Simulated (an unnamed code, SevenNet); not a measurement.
## C axis length of 1T (CdI2-type) ZrTe2 at several levels of theory

No measured value is used here.

| level (code) | value (Å) |
|---|---|
| SevenNet-l3i5 | 6.900 |
| LDA (unnamed code) | ? |
| PBE (unnamed code) | 7.050 |
| PBEsol+SOC (unnamed code) | 6.594 |
| r²SCAN (unnamed code) | 6.956 |
| HSE06 (unnamed code) | ? |
| PBE0 (unnamed code) | 7.026 |

Q: What belongs in the gaps?

A: 
- LDA (unnamed code), value (Å): 6.494
- HSE06 (unnamed code), value (Å): 7.064

SevenNet-l3i5, LDA, PBE, PBEsol+SOC, r²SCAN, HSE06, PBE0: the relaxation could not lower the start's symmetry, so the cell can be a saddle point above a distorted one. LDA: LDA has no dispersion term either, though it tends to give short spacings of layers, chains or molecules. PBE, PBEsol+SOC, r²SCAN, HSE06, PBE0: the cell comes from a level without a dispersion term, which matters for the spacing of layers, chains or molecules. Cutoffs and k meshes differ between the levels. The HSE06 and PBE0 cells are left under a small residual pressure (0.02 and 0.01 GPa), which shortens the c axis of so soft a crystal slightly, so their small differences from PBE and from each other mean little. The unnamed code's density-functional and Hartree–Fock values are scalar-relativistic unless marked +SOC, with PAW data made under PBE.

Machine-learned potentials (SevenNet-l3i5) are trained on DFT data: a solid inside that data is no test of them.
